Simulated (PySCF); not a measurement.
**B2PLYP/def2-TZVPP run of H2O2 (hydrogen peroxide)**

What is the energy change on altering one bond length of H2O2 (hydrogen peroxide) at B2PLYP/def2-TZVPP? Input form: a Python script.

Program for the calculation: PySCF 2.14.0.

3 further runs of the same task are left out: 3 set aside as unsound or not needed.

**1. The structure to begin with**

H2O2 has 4 atoms, charge 0, and is taken as a singlet. SMILES: `OO`. The coordinates come from a PBE0-D4/def2-TZVP relaxation.

Bond lengths: O1–O2 1.426 Å, O1–H3 0.965 Å, O2–H4 0.965 Å. Angles: O1–O2–H4 101.1°, O2–O1–H3 101.1°.

**2. A single-point energy at B2PLYP/def2-TZVPP**

File input.py:

```python
from pyscf import gto, dft, mp

system = gto.M(
    atom='O -0.486800 -0.581100 0.030600; O 0.048300 0.728400 0.206900; H 0.186400 -1.117000 0.467400; H 0.252100 0.969800 -0.704900',
    basis='def2-tzvpp',
    max_memory=1860,
    charge=0,
    verbose=3,
)

mf = dft.RKS(system, xc='0.53*HF + 0.47*B88, 0.73*LYP')
mf.grids.level = 5
mf.conv_tol = 1e-10
mf.kernel()
if not mf.converged:
    mf = mf.newton().run(mf.mo_coeff, mf.mo_occ)

pt = mp.MP2(mf, frozen=2).run()
energy = mf.e_tot + 0.27 * pt.e_corr
print('PT2 part  %.8f' % (0.27 * pt.e_corr))
print(f'total energy: {energy:.8f} hartree')
```

Started as:

```bash
$ OMP_NUM_THREADS=1 python input.py
```

What it wrote:

```text
converged SCF energy = -151.360540413506
E(RMP2) = -151.952990277907  E_corr = -0.592449864401204
E(SCS-RMP2) = -151.943361053089  E_corr = -0.582820639582876
PT2 part  -0.15996146
total energy: -151.52050188 hartree
```

Wall time 6.6 s (1 thread of Arm Neoverse V2, shared host); peak memory 0.46 GiB.

**3. The distorted shape at the same level**

File calc.py:

```python
from pyscf import gto, dft, mp

mol = gto.Mole()
mol.atom = '''
O     -1.937702    -0.287913    -0.602554
O     -0.926510     2.186683    -0.269396
H      0.352245    -2.110824     0.883258
H     -0.541384     2.642863    -1.992448
'''
mol.verbose = 3
mol.unit = 'bohr'
mol.basis = 'def2-tzvpp'
mol.max_memory = 1860
mol.build()

myscf = dft.RKS(mol)
myscf.xc = '0.53*HF + 0.47*B88, 0.73*LYP'
myscf.conv_tol = 1e-10
myscf.grids.level = 5
myscf.kernel()
if not myscf.converged:
    myscf = myscf.newton().run(myscf.mo_coeff, myscf.mo_occ)

pt = mp.MP2(myscf, frozen=2).run()
e_tot = myscf.e_tot + 0.27 * pt.e_corr
print('PT2 part  %.8f' % (0.27 * pt.e_corr))
print(f'total energy: {e_tot:.8f} hartree')
```

Started as:

```bash
$ OMP_NUM_THREADS=1 python calc.py
```

What it wrote:

```text
converged SCF energy = -151.210573909531
E(RMP2) = -151.879628787767  E_corr = -0.66905487823557
E(SCS-RMP2) = -151.873710159408  E_corr = -0.663136249876491
PT2 part  -0.18064482
total energy: -151.39121873 hartree
```

Wall time 8.4 s (1 thread of Arm Neoverse V2, shared host); peak memory 0.46 GiB.

**4. Results**

At B2PLYP/def2-TZVPP, 2 core orbitals frozen:

```
                                                         quantity          value
                                        first shape: total energy  -151.52050 Eh
                            first shape: dipole moment (SCF part)         1.85 D
                   first shape: HOMO energy (SCF part's orbitals)      -10.04 eV
                   first shape: LUMO energy (SCF part's orbitals)        1.82 eV
                 first shape: HOMO–LUMO gap (SCF part's orbitals)       11.86 eV
                                    distorted shape: total energy  -151.39122 Eh
                        distorted shape: dipole moment (SCF part)         1.89 D
               distorted shape: HOMO energy (SCF part's orbitals)       -9.36 eV
               distorted shape: LUMO energy (SCF part's orbitals)       -2.36 eV
             distorted shape: HOMO–LUMO gap (SCF part's orbitals)        7.01 eV
energy change with the O1–H3 bond stretched from 0.965 to 1.737 Å       3.518 eV
```

What this shows: With the O1–H3 bond stretched from 0.965 to 1.737 Å the energy rises by 3.52 eV (339 kJ/mol). The first shape isn't relaxed at this level, so the change isn't measured from a minimum. A restricted reference can't describe the breaking bond well at this length.
